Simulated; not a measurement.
Reaction: CH2Cl2 (dichloromethane, SMILES ClCCl) → CHCl2 (SMILES Cl[CH]Cl, doublet) + H (doublet) (the C-H bond breaks)
Each species at its own B3LYP-D3(BJ)/def2-TZVP minimum.

Total energies in hartree. Open shells are spin-unrestricted; no spin-orbit coupling. Correlated methods leave the cores frozen. No relativity. Where a partner has so few electrons that a lower coupled-cluster level is exact, that level stands in.

```tsv
species	HF/cc-pV(T+d)Z	CCSD(T)/cc-pV(T+d)Z	HF/cc-pV(Q+d)Z	CCSD(T)/cc-pV(Q+d)Z	CCSD(T)/cc-pV(D+d)Z	CCSDT(Q)/cc-pV(D+d)Z
1: CH2Cl2 (SMILES ClCCl)	-958.07944	-958.69896	-958.08943	-958.75841	-958.50586	-958.50755
2: CHCl2 (SMILES Cl[CH]Cl, doublet)	-957.45208	-958.03660	-957.46212	-958.09462	-957.85047	-957.85237
3: H (doublet)	-0.49981	-0.49981	-0.49995	-0.49995	-0.49928	-0.49928
```

**Question.** Work out the bond dissociation energy (0 K, harmonic B3LYP-D3(BJ) zero-point energies) in kJ/mol: take Hartree-Fock from cc-pV(Q+d)Z, extrapolate the CCSD(T) correlation energy as X^-3 (X = 3, 4), and add CCSDT(Q) - CCSD(T) in cc-pV(D+d)Z. The further terms named in the bracket sum to -0.01376 hartree. 1 hartree = 2625.5 kJ/mol.

**Answer.** 
Species 1: correlation (64·(-0.66898) - 27·(-0.61952))/37 = -0.70507; step -0.00169; E1 = -958.08943 + (-0.70507) + (-0.00169) = -958.79619
Species 2: correlation (64·(-0.63250) - 27·(-0.58452))/37 = -0.66751; step -0.00190; E2 = -957.46212 + (-0.66751) + (-0.00190) = -958.13153
Species 3: correlation (64·(0.00000) - 27·(0.00000))/37 = 0.00000; step +0.00000; E3 = -0.49995 + (0.00000) + (+0.00000) = -0.49995
-1·E1 +1·E2 +1·E3 -0.01376 = 0.15095 hartree = 396.3 kJ/mol.
